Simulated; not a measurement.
**Nudged elastic band run: C3H6S2**

Input file:

```yaml
crystal:
  periodic: [false, false, false]
  atoms:
    - { symbol: S, position_ang: [-1.421725, 1.64965, 1.780836] }
    - { symbol: C, position_ang: [-0.547814, 0.349955, 1.284383] }
    - { symbol: C, position_ang: [0.677828, 0.394215, 0.409642] }
    - { symbol: C, position_ang: [0.375155, -0.05566, -1.048808] }
    - { symbol: S, position_ang: [-0.159093, -1.828286, -1.246865] }
    - { symbol: H, position_ang: [-0.873666, -0.665086, 1.565755] }
    - { symbol: H, position_ang: [1.44785, -0.279758, 0.828071] }
    - { symbol: H, position_ang: [1.076806, 1.421535, 0.377378] }
    - { symbol: H, position_ang: [1.296405, 0.020899, -1.647405] }
    - { symbol: H, position_ang: [-0.377843, 0.603874, -1.505239] }
    - { symbol: H, position_ang: [-1.428704, -1.668439, -0.777148] }
basis:
  gaussian: { orbitals: "6-31G*" }
hamiltonian:
  xc: blyp
  dispersion: d4
neb:
  order_check: false
  images: 7
  f_tol: 0.05
  max_iterations: 60
  final_atoms:
    - { symbol: S, position_ang: [-0.15069649, 1.21674219, 2.53640303] }
    - { symbol: C, position_ang: [-0.03376017, 0.18331367, 1.07568201] }
    - { symbol: C, position_ang: [0.29508923, 0.67747774, -0.13070573] }
    - { symbol: C, position_ang: [0.31174562, -0.08737989, -1.43556994] }
    - { symbol: S, position_ang: [-0.25875065, -1.85825703, -1.38947726] }
    - { symbol: H, position_ang: [-0.31000842, -0.86625299, 1.20181933] }
    - { symbol: H, position_ang: [0.10491021, 0.23467614, 3.44600479] }
    - { symbol: H, position_ang: [0.58080398, 1.7335173, -0.22544681] }
    - { symbol: H, position_ang: [1.34294539, -0.15248378, -1.82868055] }
    - { symbol: H, position_ang: [-0.27156989, 0.45001437, -2.20326068] }
    - { symbol: H, position_ang: [-1.54550981, -1.58846873, -1.02616819] }
  initial_path:
    images:
      - { positions_ang: [[-1.421725, 1.64965, 1.780836], [-0.547814, 0.349955, 1.284383], [0.677828, 0.394215, 0.409642], [0.375155, -0.05566, -1.048808], [-0.159093, -1.828286, -1.246865], [-0.873666, -0.665086, 1.565755], [1.44785, -0.279758, 0.828071], [1.076806, 1.421535, 0.377378], [1.296405, 0.020899, -1.647405], [-0.377843, 0.603874, -1.505239], [-1.428704, -1.668439, -0.777148]] }
      - { positions_ang: [[-1.343457, 1.63344173, 1.77412572], [-0.51551889, 0.3180815, 1.26919021], [0.68856752, 0.35715398, 0.37126617], [0.38234028, -0.05987053, -1.0789468], [-0.16612233, -1.82636073, -1.28055561], [-0.84897456, -0.6872914, 1.55830746], [1.30892122, -0.13453821, 1.02461922], [1.12458087, 1.37802048, 0.35043609], [1.26847167, 0.04109925, -1.68335249], [-0.40517053, 0.59427615, -1.49504809], [-1.42843926, -1.67111322, -0.78944188]] }
      - { positions_ang: [[-1.265189, 1.61723346, 1.76741545], [-0.48322378, 0.28620799, 1.25399742], [0.69930704, 0.32009296, 0.33289034], [0.38952556, -0.06408105, -1.10908561], [-0.17315165, -1.82443545, -1.31424622], [-0.82428312, -0.7094968, 1.55085993], [1.16999244, 0.01068159, 1.22116743], [1.17235574, 1.33450595, 0.32349418], [1.24053834, 0.06129949, -1.71929998], [-0.43249806, 0.58467831, -1.48485718], [-1.42817452, -1.67378745, -0.80173577]] }
      - { positions_ang: [[-1.186921, 1.60102519, 1.76070517], [-0.45092867, 0.25433449, 1.23880463], [0.71004656, 0.28303194, 0.29451451], [0.39671085, -0.06829158, -1.13922441], [-0.18018098, -1.82251018, -1.34793682], [-0.79959168, -0.7317022, 1.54341239], [1.03106367, 0.15590138, 1.41771565], [1.22013061, 1.29099143, 0.29655227], [1.212605, 0.08149974, -1.75524747], [-0.45982559, 0.57508046, -1.47466626], [-1.42790977, -1.67646167, -0.81402965]] }
      - { positions_ang: [[-1.108653, 1.58481692, 1.75399489], [-0.41863356, 0.22246098, 1.22361184], [0.72078608, 0.24597092, 0.25613867], [0.40389613, -0.07250211, -1.16936321], [-0.1872103, -1.82058491, -1.38162743], [-0.77490024, -0.75390759, 1.53596485], [0.89213489, 0.30112117, 1.61426387], [1.26790548, 1.24747691, 0.26961035], [1.18467167, 0.10169999, -1.79119496], [-0.48715312, 0.56548262, -1.46447535], [-1.42764503, -1.6791359, -0.82632353]] }
      - { positions_ang: [[-0.86916387, 1.49279824, 1.94959693], [-0.32241521, 0.21267416, 1.18662938], [0.61436187, 0.35384762, 0.15942757], [0.3808585, -0.07622155, -1.2359149], [-0.20509539, -1.83000294, -1.38358989], [-0.65867728, -0.78199394, 1.45242847], [0.69532872, 0.28450992, 2.0721991], [1.09613011, 1.36898701, 0.14584606], [1.2242401, 0.03815404, -1.80056636], [-0.43325731, 0.53661556, -1.64917168], [-1.45711123, -1.65646911, -0.8762847]] }
      - { positions_ang: [[-0.62967474, 1.40077956, 2.14519896], [-0.22619687, 0.20288733, 1.14964693], [0.50793765, 0.46172433, 0.06271647], [0.35782088, -0.079941, -1.30246658], [-0.22298047, -1.83942097, -1.38555234], [-0.54245433, -0.81008029, 1.36889209], [0.49852255, 0.26789866, 2.53013433], [0.92435473, 1.49049711, 0.02208177], [1.26380853, -0.0253919, -1.80993776], [-0.37936151, 0.50774849, -1.83386801], [-1.48657742, -1.63380231, -0.92624586]] }
      - { positions_ang: [[-0.39018562, 1.30876088, 2.340801], [-0.12997852, 0.1931005, 1.11266447], [0.40151344, 0.56960104, -0.03399463], [0.33478325, -0.08366044, -1.36901826], [-0.24086556, -1.848839, -1.3875148], [-0.42623137, -0.83816664, 1.28535571], [0.30171638, 0.2512874, 2.98806956], [0.75257936, 1.61200721, -0.10168252], [1.30337696, -0.08893784, -1.81930915], [-0.3254657, 0.47888143, -2.01856435], [-1.51604362, -1.61113552, -0.97620703]] }
      - { positions_ang: [[-0.15069649, 1.21674219, 2.53640303], [-0.03376017, 0.18331367, 1.07568201], [0.29508923, 0.67747774, -0.13070573], [0.31174562, -0.08737989, -1.43556994], [-0.25875065, -1.85825703, -1.38947726], [-0.31000842, -0.86625299, 1.20181933], [0.10491021, 0.23467614, 3.44600479], [0.58080398, 1.7335173, -0.22544681], [1.34294539, -0.15248378, -1.82868055], [-0.27156989, 0.45001437, -2.20326068], [-1.54550981, -1.58846873, -1.02616819]] }
```

Command:

```bash
$ dft run input.yaml --threads 2 --pin off --max-ram 3072MiB --backend cpu --events-out ev --progress --plain --runs-dir out
```

Output, in part (warnings, iteration lines):

```
NEB end point (image 0): max|allowed force component| = 1.844e-2 eV/Å (the criterion of neb.relax_end_points is 1.000e-2)
NEB end point (image 8): max|allowed force component| = 9.565e-3 eV/Å (the criterion of neb.relax_end_points is 1.000e-2)
NEB iter   1: max|band force component| = 5.937e0 eV/Å  barrier→ = 4.0058 eV  barrier← = 3.8229 eV  Δτ_max = 0.1988 Å  (305 SCF iters)
NEB iter   2: max|band force component| = 3.305e0 eV/Å  barrier→ = 3.0108 eV  barrier← = 2.8279 eV  Δτ_max = 0.1996 Å  (253 SCF iters)
NEB iter   3: max|band force component| = 3.604e0 eV/Å  barrier→ = 2.7692 eV  barrier← = 2.5863 eV  Δτ_max = 0.0999 Å  (262 SCF iters)
NEB iter   4: max|band force component| = 2.140e0 eV/Å  barrier→ = 2.4293 eV  barrier← = 2.2464 eV  Δτ_max = 0.1038 Å  (239 SCF iters)
NEB iter   5: max|band force component| = 1.389e0 eV/Å  barrier→ = 2.4860 eV  barrier← = 2.3031 eV  Δτ_max = 0.1008 Å  (239 SCF iters)
NEB iter   6: max|band force component| = 1.454e0 eV/Å  barrier→ = 2.4081 eV  barrier← = 2.2252 eV  Δτ_max = 0.1008 Å  (235 SCF iters)
NEB iter   7: max|band force component| = 1.626e0 eV/Å  barrier→ = 2.4016 eV  barrier← = 2.2187 eV  Δτ_max = 0.0501 Å  (235 SCF iters)
NEB iter   8: max|band force component| = 1.665e0 eV/Å  barrier→ = 2.3141 eV  barrier← = 2.1312 eV  Δτ_max = 0.1000 Å  (229 SCF iters)
NEB iter   9: max|band force component| = 1.598e0 eV/Å  barrier→ = 2.2668 eV  barrier← = 2.0839 eV  Δτ_max = 0.2000 Å  (223 SCF iters)
NEB iter  10: max|band force component| = 1.585e0 eV/Å  barrier→ = 2.2503 eV  barrier← = 2.0674 eV  Δτ_max = 0.2000 Å  (254 SCF iters)
NEB iter  11: max|band force component| = 1.612e0 eV/Å  barrier→ = 2.3835 eV  barrier← = 2.2006 eV  Δτ_max = 0.2000 Å  (258 SCF iters)
NEB iter  12: max|band force component| = 1.852e0 eV/Å  barrier→ = 2.3688 eV  barrier← = 2.1859 eV  Δτ_max = 0.1017 Å  (232 SCF iters)
NEB iter  13: max|band force component| = 1.110e0 eV/Å  barrier→ = 2.2909 eV  barrier← = 2.1080 eV  Δτ_max = 0.1018 Å  (221 SCF iters)
NEB iter  14: max|band force component| = 9.914e-1 eV/Å  barrier→ = 2.3093 eV  barrier← = 2.1264 eV  Δτ_max = 0.0504 Å  (220 SCF iters)
NEB iter  15: max|band force component| = 4.360e-1 eV/Å  barrier→ = 2.2797 eV  barrier← = 2.0968 eV  CI = image 2  Δτ_max = 0.1013 Å  (223 SCF iters)
NEB iter  16: max|band force component| = 4.711e-1 eV/Å  barrier→ = 2.2454 eV  barrier← = 2.0625 eV  CI = image 2  Δτ_max = 0.1013 Å  (218 SCF iters)
NEB iter  17: max|band force component| = 3.997e-1 eV/Å  barrier→ = 2.2202 eV  barrier← = 2.0373 eV  CI = image 2  Δτ_max = 0.1558 Å  (221 SCF iters)
NEB iter  18: max|band force component| = 2.685e-1 eV/Å  barrier→ = 2.2033 eV  barrier← = 2.0204 eV  CI = image 2  Δτ_max = 0.0627 Å  (218 SCF iters)
NEB iter  19: max|band force component| = 2.221e-1 eV/Å  barrier→ = 2.2009 eV  barrier← = 2.0180 eV  CI = image 2  Δτ_max = 0.1113 Å  (225 SCF iters)
NEB iter  20: max|band force component| = 3.620e-1 eV/Å  barrier→ = 2.2009 eV  barrier← = 2.0180 eV  CI = image 2  Δτ_max = 0.0562 Å  (225 SCF iters)
NEB iter  21: max|band force component| = 1.036e-1 eV/Å  barrier→ = 2.1960 eV  barrier← = 2.0131 eV  CI = image 2  Δτ_max = 0.0564 Å  (223 SCF iters)
NEB iter  22: max|band force component| = 2.456e-1 eV/Å  barrier→ = 2.1929 eV  barrier← = 2.0100 eV  CI = image 2  Δτ_max = 0.0281 Å  (222 SCF iters)
NEB iter  23: max|band force component| = 2.877e-1 eV/Å  barrier→ = 2.1918 eV  barrier← = 2.0089 eV  CI = image 2  Δτ_max = 0.0563 Å  (226 SCF iters)
NEB iter  24: max|band force component| = 3.614e-1 eV/Å  barrier→ = 2.1917 eV  barrier← = 2.0088 eV  CI = image 2  Δτ_max = 0.1126 Å  (222 SCF iters)
NEB iter  25: max|band force component| = 5.395e-1 eV/Å  barrier→ = 2.2035 eV  barrier← = 2.0206 eV  CI = image 2  Δτ_max = 0.2000 Å  (217 SCF iters)
NEB iter  26: max|band force component| = 1.050e0 eV/Å  barrier→ = 2.2791 eV  barrier← = 2.0962 eV  CI = image 2  Δτ_max = 0.2000 Å  (230 SCF iters)
NEB iter  27: max|band force component| = 1.741e0 eV/Å  barrier→ = 2.4021 eV  barrier← = 2.2192 eV  CI = image 2  Δτ_max = 0.2000 Å  (226 SCF iters)
NEB iter  28: max|band force component| = 1.600e0 eV/Å  barrier→ = 2.4564 eV  barrier← = 2.2735 eV  CI = image 2  Δτ_max = 0.2000 Å  (222 SCF iters)
NEB iter  29: max|band force component| = 1.409e0 eV/Å  barrier→ = 2.4662 eV  barrier← = 2.2833 eV  CI = image 2  Δτ_max = 0.2000 Å  (230 SCF iters)
NEB iter  30: max|band force component| = 1.405e0 eV/Å  barrier→ = 2.4666 eV  barrier← = 2.2837 eV  CI = image 2  Δτ_max = 0.1020 Å  (221 SCF iters)
NEB iter  31: max|band force component| = 1.246e0 eV/Å  barrier→ = 2.4660 eV  barrier← = 2.2831 eV  CI = image 2  Δτ_max = 0.1991 Å  (221 SCF iters)
NEB iter  32: max|band force component| = 1.488e0 eV/Å  barrier→ = 2.4339 eV  barrier← = 2.2510 eV  CI = image 2  Δτ_max = 0.2000 Å  (210 SCF iters)
NEB iter  33: max|band force component| = 2.482e0 eV/Å  barrier→ = 2.8679 eV  barrier← = 2.6850 eV  CI = image 2  Δτ_max = 0.1004 Å  (220 SCF iters)
NEB iter  34: max|band force component| = 2.415e0 eV/Å  barrier→ = 2.9040 eV  barrier← = 2.7211 eV  CI = image 2  Δτ_max = 0.2000 Å  (217 SCF iters)
NEB iter  35: max|band force component| = 2.121e0 eV/Å  barrier→ = 2.8957 eV  barrier← = 2.7128 eV  CI = image 2  Δτ_max = 0.1999 Å  (217 SCF iters)
NEB iter  36: max|band force component| = 1.979e0 eV/Å  barrier→ = 2.9127 eV  barrier← = 2.7298 eV  CI = image 2  Δτ_max = 0.1999 Å  (215 SCF iters)
NEB iter  37: max|band force component| = 2.029e0 eV/Å  barrier→ = 3.0009 eV  barrier← = 2.8180 eV  CI = image 2  Δτ_max = 0.2000 Å  (220 SCF iters)
NEB iter  38: max|band force component| = 1.914e0 eV/Å  barrier→ = 3.1410 eV  barrier← = 2.9581 eV  CI = image 2  Δτ_max = 0.2000 Å  (233 SCF iters)
NEB iter  39: max|band force component| = 2.201e0 eV/Å  barrier→ = 3.3926 eV  barrier← = 3.2097 eV  CI = image 2  Δτ_max = 0.1994 Å  (228 SCF iters)
NEB iter  40: max|band force component| = 1.962e0 eV/Å  barrier→ = 3.4995 eV  barrier← = 3.3166 eV  CI = image 2  Δτ_max = 0.2000 Å  (227 SCF iters)
NEB iter  41: max|band force component| = 2.017e0 eV/Å  barrier→ = 3.4846 eV  barrier← = 3.3017 eV  CI = image 2  Δτ_max = 0.2000 Å  (226 SCF iters)
NEB iter  42: max|band force component| = 1.969e0 eV/Å  barrier→ = 3.1776 eV  barrier← = 2.9947 eV  CI = image 2  Δτ_max = 0.1986 Å  (218 SCF iters)
NEB iter  43: max|band force component| = 2.758e0 eV/Å  barrier→ = 2.7342 eV  barrier← = 2.5513 eV  CI = image 2  Δτ_max = 0.1996 Å  (220 SCF iters)
NEB iter  44: max|band force component| = 3.642e0 eV/Å  barrier→ = 2.0575 eV  barrier← = 1.8746 eV  CI = image 2  Δτ_max = 0.2000 Å  (224 SCF iters)
NEB iter  45: max|band force component| = 3.450e0 eV/Å  barrier→ = 1.1038 eV  barrier← = 0.9209 eV  CI = image 2  Δτ_max = 0.2000 Å  (226 SCF iters)
NEB iter  46: max|band force component| = 2.509e0 eV/Å  barrier→ = 0.9747 eV  barrier← = 0.7918 eV  CI = image 2  Δτ_max = 0.1974 Å  (224 SCF iters)
NEB iter  47: max|band force component| = 2.392e0 eV/Å  barrier→ = 1.4796 eV  barrier← = 1.2967 eV  CI = image 2  Δτ_max = 0.1972 Å  (224 SCF iters)
NEB iter  48: max|band force component| = 1.974e0 eV/Å  barrier→ = 1.6536 eV  barrier← = 1.4707 eV  CI = image 2  Δτ_max = 0.1977 Å  (224 SCF iters)
NEB iter  49: max|band force component| = 2.087e0 eV/Å  barrier→ = 1.8946 eV  barrier← = 1.7117 eV  CI = image 2  Δτ_max = 0.1974 Å  (211 SCF iters)
NEB iter  50: max|band force component| = 2.159e0 eV/Å  barrier→ = 1.9880 eV  barrier← = 1.8051 eV  CI = image 2  Δτ_max = 0.1973 Å  (212 SCF iters)
NEB iter  51: max|band force component| = 2.219e0 eV/Å  barrier→ = 1.9939 eV  barrier← = 1.8110 eV  CI = image 2  Δτ_max = 0.2000 Å  (216 SCF iters)
NEB iter  52: max|band force component| = 2.454e0 eV/Å  barrier→ = 1.9362 eV  barrier← = 1.7533 eV  CI = image 2  Δτ_max = 0.1030 Å  (218 SCF iters)
NEB iter  53: max|band force component| = 2.434e0 eV/Å  barrier→ = 1.8819 eV  barrier← = 1.6991 eV  CI = image 2  Δτ_max = 0.1992 Å  (218 SCF iters)
NEB iter  54: max|band force component| = 2.517e0 eV/Å  barrier→ = 1.7719 eV  barrier← = 1.5890 eV  CI = image 2  Δτ_max = 0.1981 Å  (212 SCF iters)
NEB iter  55: max|band force component| = 2.354e0 eV/Å  barrier→ = 1.6611 eV  barrier← = 1.4782 eV  CI = image 2  Δτ_max = 0.1998 Å  (208 SCF iters)
NEB iter  56: max|band force component| = 2.482e0 eV/Å  barrier→ = 1.5949 eV  barrier← = 1.4120 eV  CI = image 2  Δτ_max = 0.1996 Å  (214 SCF iters)
NEB iter  57: max|band force component| = 2.504e0 eV/Å  barrier→ = 1.5828 eV  barrier← = 1.3999 eV  CI = image 2  Δτ_max = 0.1984 Å  (210 SCF iters)
NEB iter  58: max|band force component| = 2.515e0 eV/Å  barrier→ = 1.6650 eV  barrier← = 1.4822 eV  CI = image 2  Δτ_max = 0.1987 Å  (208 SCF iters)
NEB iter  59: max|band force component| = 3.034e0 eV/Å  barrier→ = 1.8289 eV  barrier← = 1.6460 eV  CI = image 2  Δτ_max = 0.1981 Å  (209 SCF iters)
NEB iter  60: max|band force component| = 3.416e0 eV/Å  barrier→ = 2.0962 eV  barrier← = 1.9133 eV  CI = image 2  Δτ_max = 0.2000 Å  (226 SCF iters)
Error: NEB band did not converge after 60 iterations: max|band force component| = 3.42e0 eV/Å (threshold 5.0e-2); raise `neb.max_iterations` in a new run, which can start from the last band evaluated (`neb.initial_path`, with `crystal.atoms` and `neb.final_atoms` set to its first and last images), …
```

The run ended unconverged. The band didn't meet its force threshold, so its energies are provisional: the largest band force was still 3.42 eV/Å, and over the last iterations the top moved between 1.67 and 2.10 eV. Neighbouring images lie up to 5.8 Å apart, so the band is torn or far too coarse. Inner images lie below an end point, which means an intermediate or an end that isn't the lowest structure nearby. The orbitals stay closed-shell, which can raise the energy where a bond breaks towards radicals; this wasn't checked here.

Final band (atoms are numbered from 1 in the order of the input):

| image | path coordinate (Å) | energy (eV) | C3–H7 (Å) | S1–H7 (Å) |
| --- | --- | --- | --- | --- |
| 0 | 0.00 | 0.00 | 1.11 | 3.59 |
| 1 | 5.75 | 0.16 | 1.11 | 3.54 |
| 2 | 11.50 | 2.10 | 2.11 | 2.22 |
| 3 | 13.91 | -0.01 | 2.24 | 2.54 |
| 4 | 16.31 | 0.14 | 2.24 | 2.53 |
| 5 | 18.72 | 0.12 | 2.29 | 2.53 |
| 6 | 21.12 | 0.19 | 3.60 | 1.37 |
| 7 | 23.52 | 0.22 | 3.57 | 1.37 |
| 8 | 25.93 | 0.18 | 3.61 | 1.36 |

The run took 9 min on 2 threads of Intel(R) Xeon(R) Platinum 8488C (Sapphire Rapids) (shared host), peak memory 0.16 GiB.
